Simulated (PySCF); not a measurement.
Consider allyl alcohol, `C=CCO` (C3H6O). Non-hydrogen atoms are numbered in `[CH2:1]=[CH:2][CH2:3][OH:4]`.

These are calculated values, ωB97X-D3(BJ)/ma-def2-TZVP in PySCF (grid level 2) at geometries from PBE0-D3(BJ)/def2-SVP. Zero-point and thermal terms (298.15 K, 1 bar) come from unscaled PBE0-D3(BJ)/def2-SVP harmonic frequencies, with soft modes damped to free rotors in the entropy.

(1) What are the vertical and the adiabatic ionisation energy for forming the radical cation?

(2) Where does the unpaired spin of the relaxed radical cation sit?

(3) What oxidation potential follows in water (IEF-PCM), given that Fc+/Fc comes at 4.52 V absolute with this functional and basis?

(4) How far is −ε(HOMO) from the vertical value by ΔSCF?

## Answers

(1) 9.95 eV vertical and 9.70 eV adiabatic, the latter with zero-point energy.

(2) C1 (alkene carbon) 0.56, C2 (alkene carbon) 0.15, H (on C3) 0.12, O4 (hydroxyl oxygen) 0.10 (intrinsic atomic orbital populations).

(3) In the gas phase ΔG of oxidation is 9.664 eV, and solvation is -22.0 kJ/mol for the parent and -280.8 kJ/mol for the product, so the absolute potential is 6.98 V, or 2.47 V against Fc+/Fc. Fc+/Fc in water, 4.52 V, is ωB97X-D3(BJ)/ma-def2-TZVP on PBE0-D3(BJ)/def2-SVP structures with GFN2-xTB thermal terms. Benchmark calculations put it near 5.0 V in acetonitrile and DMSO, so it is about 0.5 V low, and the value against it can read up to that much too high. The solvent is electrostatics only, on gas-phase structures; the absolute scale refers to an electron at rest in vacuum.

(4) −ε(HOMO) = 9.94 eV, which is 0.01 eV below the ΔSCF value.

Differences come from unrounded values, so a last digit can differ from that of the printed terms.

The PySCF run behind this (10 atoms in its input) took 4.4 min of wall time on one thread of Arm Neoverse V2, with a peak memory of 0.68 GiB. The host was shared with other jobs.
